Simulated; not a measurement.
**HBeGa, singlet: breathe scan**

Starting geometry (PBE0/def2-TZVP stationary point for this spin, not checked as a minimum):

```xyz
3

Ga    0.0000    0.0000    2.1355
Be    0.0000    0.0000   -0.3881
H     0.0000    0.0000   -1.7474
```

From there all distances are scaled together; atoms are numbered as listed. Energies are in kJ/mol, counted from the starting geometry at the same level.

Basis cc-pVDZ. Correlated methods freeze the noble-gas cores and the filled d shells of p-block atoms. Prefix R: restricted or restricted open-shell reference. No spin–orbit coupling is included, and no scalar relativity.

A value is left out where its run failed or describes another state than the reference as far as symmetry and spin tell, or, spin-broken singlets apart, can't be checked. So is a cluster or MP2 value whose T1 reaches 0.2, or 0.1 on a determinant over 1 eV above the lowest, or whose CCSD ends far below full CI on such a determinant.

Full CI is exact within this basis and frozen core; it isn't the basis-set limit.

| scale of all distances | full CI | unpaired electrons (full CI) | error RHF | error CISD | error BCCD(T) |
| --- | --- | --- | --- | --- | --- |
| 0.868 | 62.1 | 0.17 | 2.2 | 0.5 | 0.0 |
| 1.000 | 0.0 | 0.13 | 0.0 | 0.0 | 0.0 |
| 1.128 | 30.4 | 0.14 | 1.9 | 1.5 | 0.3 |
| 1.276 | 107.7 | 0.18 | 8.7 | 5.3 | 1.1 |
| 1.472 | 220.4 | 0.39 | 27.8 | 15.9 | 2.9 |
| 1.778 | 339.2 | 1.54 | 94.6 | 56.8 | 1.7 |
| 2.013 | 366.3 | 2.12 | 174.6 | 101.4 | -10.2* |
| 2.359 | 371.4 | 2.19 | 271.1 | 127.8 | – |

An asterisk marks runs whose energy the program itself flagged as in doubt.

Unpaired electrons are Σ n²(2−n)² over natural occupations. Errors are those of relative energies. In total energy the starting point itself misses full CI by: RHF 294.9, CISD 24.7, BCCD(T) 2.2 kJ/mol.

Spread of the error over the points with a reference, to 2.359 (largest less smallest): BCCD(T) 13.1 (7 of 8 points), CISD 127.8, RHF 271.1 kJ/mol.

Going outwards, the relative energy of RHF first misses by more than 4.2 kJ/mol (1 kcal/mol) at 1.276.

Going outwards, the relative energy of CISD first misses by more than 4.2 kJ/mol (1 kcal/mol) at 1.276.

RHF keeps both spins in the same orbitals, so it can't give open-shell fragments and ends 271.1 kJ/mol too high at 2.359. CISD is cut at a fixed excitation level from one determinant, and lies 127.8 kJ/mol too high at 2.359.

Timing: 174 timed runs behind this (inputs of 3 atoms) took 0.69 to 51 s of wall time each (median 5 s), on one thread of Arm Neoverse V1. For example: BCCD(T)/cc-pVDZ (8 runs), 0.75 to 5.5 s each; PBE0/cc-pVDZ (16 runs), 0.96 to 9 s each; PBE/cc-pVDZ (8 runs), 2.4 to 10 s each. Launch command: `dft run in.yaml --threads 1 --pin off --events-out ev --progress --plain --max-ram 2393MiB`. Each time covers all that its run computed. The hosts were shared, and the program was a development build.
